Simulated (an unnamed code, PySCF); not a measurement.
Gas-phase reaction (SMILES): FC(F)=C(F)F [1,1,2,2-tetrafluoroethene] + 4 C (CH4) -> C=C (C2H4) [ethene] + 4 CF (CH3F); bond separation energy.

Geometries: B3LYP-D3(BJ)/def2-TZVP minima from the unnamed code. Correlated levels leave the core frozen unless marked. No spin-orbit coupling. No relativistic terms. CBS(X,Y): correlation extrapolated as X^-3; Hartree-Fock from the larger set. [CCSD(T)-MP2]/basis is that difference in the basis named. Thermal terms are rigid-rotor harmonic-oscillator values from B3LYP-D3(BJ) frequencies (unnamed code or PySCF) at 298.15 K and 1 atm. 1 Eh = 627.5095 kcal/mol.

```tsv
species	E, RI-MP2/CBS(cc-pVTZ,cc-pVQZ)+[CCSD(T)-MP2]/cc-pVTZ (unnamed code) (Eh)	E, r2SCAN-D4/def2-TZVPD (unnamed code + dftd4) (Eh)	H - E (Eh)	G - E (Eh)
FC(F)=C(F)F	-475.18228	-475.53128	0.02765	-0.00633
C (CH4)	-40.46125	-40.49957	0.04840	0.02728
C=C (C2H4)	-78.47961	-78.56153	0.05494	0.03009
CF (CH3F)	-139.63110	-139.73272	0.04297	0.01769
```

### Question
Work out ΔE and ΔH, ΔG, ΔS and the equilibrium constant at 298.15 K at the first level, then ΔH at the second.

### Answer

1. ΔE = [(-78.47961) + 4×(-139.63110)] - [(-475.18228) + 4×(-40.46125)] = 0.02327 Eh = 14.6 kcal/mol at RI-MP2/CBS(cc-pVTZ,cc-pVQZ)+[CCSD(T)-MP2]/cc-pVTZ.
2. The terms H - E add up to 0.00557 Eh, so ΔH = (0.02327 + (0.00557))×627.5095 = 18.1 kcal/mol.
3. The terms G - E add up to -0.00194 Eh, so ΔG = 13.4 kcal/mol, and ΔS = (0.00557 - (-0.00194))×627509.5/298.15 = 15.8 cal/(mol K).
4. log10 K = -ΔG/(RT ln 10) = -9.8, with RT ln 10 = 1.3642 kcal/mol.
5. With ΔH and ΔS taken as constant, ΔG changes sign near ΔH/ΔS = 1150 K, a rough figure that leaves out heat capacities.
6. At r2SCAN-D4/def2-TZVPD the same steps give ΔE = 23.3 and ΔH = 26.8 kcal/mol, a shift of +8.7 from the first level.
7. Tabulated enthalpies of formation (FC(F)=C(F)F -157.4 kcal/mol, G2/97 table; C (CH4) -17.8 kcal/mol, ATcT 1.112; C=C (C2H4) 12.6 kcal/mol, ATcT 1.112; CF (CH3F) -56.5 kcal/mol, ATcT 1.112) give ΔH = 15.2, so the differences from the tables are +2.9 and +11.6 kcal/mol; the tables hold anharmonic motion, scalar relativity, which both levels lack, and core correlation, which the frozen-core level lacks. The G2/97 value for C2F4 is old, and later work puts it a few kcal/mol more negative. That would raise the tabulated ΔH, so much of the +2.9 probably lies in the table and not in the first level; the second level would still be well too high.
